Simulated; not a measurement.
Reaction: C3H8 (SMILES CCC) → C2H5 (SMILES [CH2]C, doublet) + CH3 (SMILES [CH3], doublet) (the C-C bond breaks)
Each species at its own B3LYP-D3(BJ)/def2-TZVP minimum.

Property: bond dissociation energy (electronic), in kcal/mol. Open shells are spin-unrestricted; no spin-orbit coupling. CBS(X,Y): correlation extrapolated as X^-3, Hartree-Fock from the larger set. A bracket is a step between two methods taken in the basis named. Functionals run without relativity, which enters their misses. Double hybrids freeze cores in their MP2 part. '+ core + X2C': CCSD(T) terms for core correlation (cc-pwCVTZ) and scalar relativity (cc-pVTZ-DK).

CCSD(T)/CBS(cc-pVTZ,cc-pVQZ) + [CCSDT(Q) - CCSD(T)]/cc-pVDZ + core + X2C gives 96.1 kcal/mol.

**Question.** What does PBE/def2-TZVPD give here, and how do the other levels compare?

**Answer.** PBE gives 93.2 kcal/mol, 2.9 kcal/mol below it. Differences of the others: r2SCAN/def2-TZVPD -9.6; B3LYP/def2-TZVPD -7.7; PBE0/def2-TZVPD -3.9; B2PLYP/def2-TZVPD -4.4; CCSD(T)/CBS(cc-pVTZ,cc-pVQZ) + core + X2C 0.1 kcal/mol. Nearer than PBE: CCSD(T)/CBS(cc-pVTZ,cc-pVQZ) + core + X2C.
